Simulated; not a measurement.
Relaxation of C$_{3}$H$_{7}$NO (12 atoms, charge 0, multiplicity 1), to a largest force component of 0.02 eV/Å in at most 50 steps.

Computed with UKS r2SCAN-D4/STO-3G.

```xyz
12
Properties=species:S:1:pos:R:3
C -0.883 -1.004 0.010
C 0.031 0.178 0.282
N 1.388 -0.301 0.223
C -0.060 1.286 -0.763
O -0.206 2.462 -0.495
H -1.966 -0.582 0.004
H -0.818 -1.746 0.757
H -0.712 -1.389 -0.993
H -0.170 0.624 1.312
H 2.046 0.471 0.507
H 1.545 -1.005 0.986
H -0.366 3.424 -0.668
```

Q: Where does it end, and by what steps?

A: The run was cut off at its time limit. Limits of this set-up: minimal basis. After 28 steps the energy has fallen by 3.308 eV; H12 moved furthest, 0.64 Å. The start is strongly strained (largest force component 9 eV/Å).

```tsv
step	energy less start (eV)	largest force component (eV/Å)	accepted
0	0.0000	9.042	yes
1	-1.6056	5.108	yes
2	-2.3864	3.108	yes
3	-2.8948	2.955	yes
4	-3.0978	1.893	yes
5	-3.2460	0.483	yes
6	-3.2571	0.775	yes
7	-3.2657	1.011	yes
8	-3.2494	0.953	no
9	-3.2857	0.329	yes
10	-3.2847	0.209	no
11	-3.2898	0.075	yes
12	-3.2911	0.063	yes
13	-3.2923	0.184	yes
14	-3.2970	0.052	yes
15	-3.2983	0.206	yes
16	-3.2997	0.115	yes
17	-3.3009	0.072	yes
18	-3.3017	0.089	yes
19	-3.3023	0.175	yes
20	-3.3049	0.098	yes
21	-3.3046	0.247	no
22	-3.3062	0.128	yes
23	-3.3071	0.047	yes
24	-3.3072	0.052	yes
25	-3.3076	0.035	yes
26	-3.3080	0.055	yes
27	-3.3080	0.063	yes
28	-3.3085	0.184	yes
```

```xyz
12
Properties=species:S:1:pos:R:3
C -0.920 -0.761 -0.047
C 0.217 0.238 0.335
N 1.546 -0.507 0.258
C 0.253 1.405 -0.756
O -0.730 2.250 -0.268
H -1.902 -0.270 0.015
H -0.912 -1.620 0.640
H -0.765 -1.132 -1.069
H -0.001 0.643 1.354
H 2.262 0.241 0.500
H 1.553 -1.087 1.151
H -0.773 3.017 -0.952
```

The run took 15 min on 1 thread of Intel(R) Xeon(R) Processor @ 2.50GHz (Skylake/Cascade Lake) (shared host), peak memory 0.21 GiB.
